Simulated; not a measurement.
Rock-salt SrTe, treated with PBE (PAW).

Settings: plane-wave cutoff 520 eV, 10×10×10 k mesh, perturbation theory, scalar-relativistic PAW data made under PBE.

The cell has the measured lattice: a = 6.640 Å, b = 6.640 Å, c = 6.640 Å, α = 90.00°, β = 90.00°, γ = 90.00°.

Predict the zone-centre TO phonon frequency and LO(Γ) frequency.


- zone-centre TO phonon frequency = 119 cm⁻¹
- LO(Γ) frequency = 163 cm⁻¹

Note: the cell isn't this level's own, so it is under some stress, which shifts stiffness and frequencies.

Spin–orbit coupling is not included.

The result took about 6 core-minutes (a rough figure).
